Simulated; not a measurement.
in.yaml

```yaml
crystal:
  periodic: [false, false, false]
  atoms:
    - {symbol: N, position_ang: [-1.793885, -0.011611, -0.018072]}
    - {symbol: H, position_ang: [-2.091165, 0.956222, -0.018071]}
    - {symbol: H, position_ang: [-2.091164, -0.413910, 0.862188]}
    - {symbol: H, position_ang: [-0.732885, -0.011611, -0.018072]}
    - {symbol: S, position_ang: [0.938115, -0.011610, -0.018072]}
basis:
  gaussian: {orbitals: def2-SVP, fitting: {mean_field: def2-universal-jkfit}}
magnetization: {spin_polarized: false, initial_magnetization: 2}
hamiltonian: {xc: {name: B3LYP}}
correlation: {method: ccsd_t, electrons: outside_noble_gas}
scf: {lower_state_search: off}
```

```sh
$ dft run in.yaml --threads 1 --pin off --events-out ev --progress --plain --max-ram 2393MiB
```

The program prints:

```
these checks for a lower state are left out or cut short: stability, starts, cluster_reference, orbital_swaps, neighbouring_geometries, increment
259 factors; integrals over basis functions are off by at most 1.8e-1 eV
mean field evaluation 1: about -12359.7422 eV, gradient 5.8e1 eV
mean field evaluation 2: about -12359.7425 eV, gradient 5.8e1 eV
mean field evaluation 4: about -12363.9108 eV, gradient 3.0e1 eV
mean field evaluation 8: about -12367.1634 eV, gradient 6.7e-1 eV
mean field evaluation 16: about -12367.1828 eV, gradient 2.2e-3 eV
mean field -12367.18283853 eV, -454.4855865384 hartree, gradient 1.5e-6 eV, S^2 2.000000; 0 other end points of the search recorded, 0 dependent functions left out
6 core orbitals not correlated: weight in the atoms' cores, before any rotation towards them, 1.000 or more for the frozen orbitals, at most 0.000 for the correlated occupied ones
reference -12339.01298515 eV, -453.4503635208 hartree; 8, 6 occupied and 33, 35 virtual orbitals, 259 factors
second order -8.08263998 eV of doubles, -0.38084853 eV of singles
cycle   1  -8.79560173 eV  change   -3.4e-1 eV  update   6.2e-2
cycle   2  -8.98670689 eV  change   -1.9e-1 eV  update   3.0e-2
cycle   3  -9.07701951 eV  change   -9.0e-2 eV  update   1.3e-2
cycle   4  -9.08665630 eV  change   -9.6e-3 eV  update   9.9e-3
cycle   5  -9.09280711 eV  change   -6.2e-3 eV  update   6.4e-3
cycle   6  -9.09432377 eV  change   -1.5e-3 eV  update   3.4e-3
cycle   7  -9.09514940 eV  change   -8.3e-4 eV  update   2.7e-3
cycle   8  -9.09602226 eV  change   -8.7e-4 eV  update   2.4e-3
cycle   9  -9.09784274 eV  change   -1.8e-3 eV  update   2.0e-3
cycle  10  -9.09850190 eV  change   -6.6e-4 eV  update   9.6e-4
cycle  11  -9.09892941 eV  change   -4.3e-4 eV  update   3.3e-4
cycle  12  -9.09883823 eV  change    9.1e-5 eV  update   1.2e-4
cycle  13  -9.09884161 eV  change   -3.4e-6 eV  update   3.5e-5
cycle  14  -9.09882324 eV  change    1.8e-5 eV  update   1.2e-5
cycle  15  -9.09881826 eV  change    5.0e-6 eV  update   4.6e-6
perturbative correction -0.20293100 eV, -0.0074575768 hartree
Total energy: -12348.31473441 eV, -453.7921965011 hartree
Checks for a lower state left out: stability, starts, cluster_reference, orbital_swaps, neighbouring_geometries, increment
```

Ran on 1 thread of Arm Neoverse V2, shared host: 1.4 s wall, 0.17 GiB peak host memory.
